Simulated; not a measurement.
Chalcopyrite AgGaSe2 was calculated with PBE (PAW).

Numerical settings: plane-wave cutoff 520 eV, 8×8×8 k mesh, Fermi–Dirac smearing 0.01 eV, no spin polarisation, scalar-relativistic PAW data made under PBE.

Shape and atoms are relaxed at each volume.

Pressure at four volumes; x = ln(V/25.734 Å³). One pressure is withheld.

```csv
V (Å³/atom),x,P (GPa)
24.705,-0.0408,?
25.219,-0.0202,1.06
25.734,0.0000,-0.01
26.763,0.0392,-1.80
```

### Question
Pass a parabola P(x) through the three rows shown, estimate the bulk modulus and its pressure derivative near zero pressure, and predict the withheld pressure.

### Answer
Slopes between the rows: (-0.01 − (1.06))/(0.0000 − (-0.0202)) = -52.97 and (-1.80 − (-0.01))/(0.0392 − (0.0000)) = -45.66 GPa. Their difference over the span 0.0594 is c = 7.31/0.0594 = 123.1 GPa, so P(x) = 1.06 + (-52.97)(x − (-0.0202)) + 123.1 (x − (-0.0202))(x − (0.0000)). At the middle row B = −dP/dx = −[-52.97 + 123.1 × 0.0202] = 50.5 GPa, and B′ = dB/dP = 2c/B = 4.9. At x = -0.0408 the parabola gives 2.25 GPa; the run gives 2.26 GPa. The Birch–Murnaghan fit to the energies at all volumes has B0 = 50.3 GPa and B′ = 4.9.

Note: the bulk modulus comes from volumes at which shape and atoms were relaxed.
